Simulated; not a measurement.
Reaction (formal exchange of groups at a C–N bond): `C=C(N)CN` + CH₄ → `C=C(C)CN` + NH₃

Computed with an electronic-structure code on PBE0-D4/def2-TZVP structures; ΔE is electronic, products minus reactants. CBS: MP2 limit from def2 TZ/QZ plus the TZ coupled-cluster correction, frozen cores. This one scheme is used for every species. DFT in def2-TZVPP. Each species was taken in one conformer, which may not be the lowest.

`C=C(N)CN`:

```xyz
13

C    -1.799   -0.256    0.304
C    -0.557   -0.276   -0.191
N    -0.227   -0.435   -1.521
C     0.651   -0.202    0.703
N     1.614    0.763    0.185
H    -1.959   -0.180    1.371
H    -2.672   -0.346   -0.332
H     0.652    0.005   -1.756
H    -0.963   -0.254   -2.182
H     1.138   -1.183    0.697
H     0.318   -0.005    1.728
H     2.510    0.660    0.642
H     1.293    1.709    0.353
```

CH₄:

Z-matrix (Å, degrees):
```
C
H 1 1.090
H 1 1.090 2 109.5
H 1 1.090 2 109.5 3 -120.0
H 1 1.090 2 109.5 3 120.0
```

`C=C(C)CN`:

Cartesian coordinates in Å:
```
C 0.566 -1.700 -0.071
C 0.155 -0.455 -0.287
C 0.742 0.423 -1.344
C -0.944 0.148 0.541
N -0.473 1.337 1.241
H 0.121 -2.314 0.705
H 1.354 -2.150 -0.665
H -0.019 0.693 -2.083
H 1.567 -0.068 -1.862
H 1.097 1.359 -0.907
H -1.359 -0.627 1.202
H -1.754 0.464 -0.128
H 0.188 1.076 1.962
H -1.241 1.815 1.694
```

NH₃:

Z-matrix (Å, degrees):
```
N
H 1 1.013
H 1 1.013 2 107.1
H 1 1.013 2 107.1 3 -114.5
```

Is it downhill or uphill in electronic energy at CCSD(T)/CBS, and by how much? (Estimate.)

The program gave: Nearly level: ΔE = +2.2 kJ/mol.

What do these levels give: PBE0-D4, ωB97X-V, ωB97M-V, PBE, r2SCAN, PBE0, HF/def2-TZVPP, MP2/def2-TZVPP, SCS-MP2/def2-TZVPP, MP2/def2-QZVPP, SCS-MP2/def2-QZVPP, CCSD/CBS(def2)? (Best estimate.)

Computed: PBE0-D4 13.9, ωB97X-V 10.8, ωB97M-V 9.8, PBE 17.8, r2SCAN 17.4, PBE0 14.7, HF/def2-TZVPP 7.1, MP2/def2-TZVPP 4.2, SCS-MP2/def2-TZVPP 3.2, MP2/def2-QZVPP 3.2, SCS-MP2/def2-QZVPP 2.2, CCSD/CBS(def2) 1.4 kJ/mol.

Largest T1 diagnostic among the species: 0.011.

From PBE to PBE0 (25 % exact exchange), in def2-TZVPP and without D4, ΔE moves by −3.1 kJ/mol.

Wall-clock times of runs on species here (4 to 14 atoms): PBE0-D4/def2-TZVPP single point (4 runs), 0.25 to 2 s each; wB97X-V/def2-TZVPP single point (4 runs), 0.75 to 6.5 s each; wB97M-V/def2-TZVPP single point (4 runs), 0.9 to 9 s each; PBE0-D4/def2-TZVP vibrational analysis (3 runs), 1.7 s to 2.2 min each; PBE0-D4/def2-TZVP relaxation (4 runs), 0.85 to 20 s each; CCSD(T)/def2-TZVPP single point (4 runs), 0.55 s to 2.6 min each. They ran on 2 to 4 threads of various AMD EPYC, Arm Neoverse and Intel Xeon processors (where recorded). Some hosts were shared, and the program was a development build.
